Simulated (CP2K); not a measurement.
## triplet NClO: a scaling law for UMP2

NClO has 3 atoms, charge 0, and is taken as a triplet. SMILES of the parent species: `O=NCl`. The coordinates come from a GFN2-xTB relaxation. That shape belongs to the parent species and isn't relaxed for this state.

UMP2, energy, CP2K 2026.2, on 2 threads of AMD EPYC 9R45 (Zen 5), shared host. N is the number of basis functions, t the processor time.

```
          basis   N  t (s)   ln N   ln t
         STO-3G  19     21  2.944  3.045
          3-21G  31     31  3.434  3.434
       6-31G(d)  46     37  3.829  3.611
    6-311G(d,p)  62     43  4.127  3.761
6-311++G(2d,2p)  89      ?  4.489      ?
```

Problem. Fit t = C·Nᵖ to the known rows and estimate the time in 6-311++G(2d,2p).

Solution. 
1. Means of the 4 rows: ln N = 3.58350, ln t = 3.4628.
2. Σ(Δln N)² = 0.78697, Σ(Δln N·Δln t) = 0.46994, so the slope is 0.46994/0.78697 = 0.59715.
3. Intercept: 3.4628 − (0.59715) × 3.58350 = 1.3229. The largest residual of the fit is 0.061.
4. ln t = 1.3229 + 0.59715 × 4.489, so t ≈ 55 s.

The run took 69 s, so the estimate is too short by a factor of about 1.3. The fitted power is 0.6, with the electron count fixed. So low a power shows that fixed costs still weigh. SCF iterations also vary, from 61 to 87.
